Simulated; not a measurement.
Species: PH₂, charge 1, singlet. The singlet is the ground state. PH2+ (parent SMILES [PH2], singlet).
B3LYP-D3(BJ)/def2-TZVP minimum from the program:
```xyz
3

P     -0.0049    -0.0032     0.1166
H      0.0381     1.0494    -0.8469
H      0.0361    -1.0020    -0.9025
```
Charge +1, spin multiplicity 1.

Total energies in aug-cc-pV(Q+d)Z, 6 correlated electrons, 5 frozen orbitals. Open shells are spin-unrestricted; no spin-orbit coupling. Correlated methods leave the cores frozen. No relativity. The restricted determinant of H2P+ (parent SMILES [PH2], singlet) is unstable towards broken spin symmetry. UCCSD(T) starts from the broken-symmetry determinant (⟨S²⟩ = 0.43), all other rows from the restricted one.

```json
[
 {"method": "HF", "program": "unnamed code", "energy (Eh)": "-341.54945", "minus CCSDT(Q) (mEh)": "163.40"},
 {"method": "MP2", "program": "unnamed code", "energy (Eh)": "-341.68035", "minus CCSDT(Q) (mEh)": "32.50"},
 {"method": "CCSD", "program": "unnamed code", "energy (Eh)": "-341.70719", "minus CCSDT(Q) (mEh)": "5.66"},
 {"method": "CCSD(T)", "program": "unnamed code", "energy (Eh)": "-341.71190", "minus CCSDT(Q) (mEh)": "0.95"},
 {"method": "UCCSD(T)", "program": "unnamed code", "energy (Eh)": "-341.71152", "minus CCSDT(Q) (mEh)": "1.33"},
 {"method": "CCSDT(Q)", "program": "unnamed code", "energy (Eh)": "-341.71285", "minus CCSDT(Q) (mEh)": "0.00"}
]
```

Rough core times of the program's runs on a shared machine: CCSD(T) 30 s, UCCSD(T) 2 min, CCSDT(Q) 10 min.
